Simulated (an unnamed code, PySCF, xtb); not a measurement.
Dimer: CH4O (SMILES CO) (first 6 atoms) with CH4O (SMILES CO); geometry from B3LYP-D3(BJ)/def2-TZVP, rigid monomers moved along the line of their centres of mass till O2···H12 is 2.16 Å.
(charge 0, multiplicity 1):
```xyz
12

C      0.3047    -0.5928    -0.1516
O     -0.6332     0.2390     0.5350
H      0.0647    -1.6530    -0.0359
H      1.2762    -0.4058     0.3010
H      0.3547    -0.3419    -1.2145
H     -1.5125     0.0886     0.1731
C      0.5192     0.5061     4.2017
O     -0.1711    -0.5226     3.5190
H      1.4291     0.8192     3.6742
H      0.8105     0.1153     5.1771
H     -0.1071     1.3923     4.3615
H     -0.4213    -0.1937     2.6406
```

Monomers are frozen at their geometry in the pair; levels with a basis set take the counterpoise correction.

Correlated levels freeze the cores.

Programs: unnamed code; PySCF for the dispersion terms; xtb for the GFN methods. Values without a source in brackets are computed.

Q: Estimate the interaction energy that GFN-FF returns for this input.

A: -5.2 kcal/mol
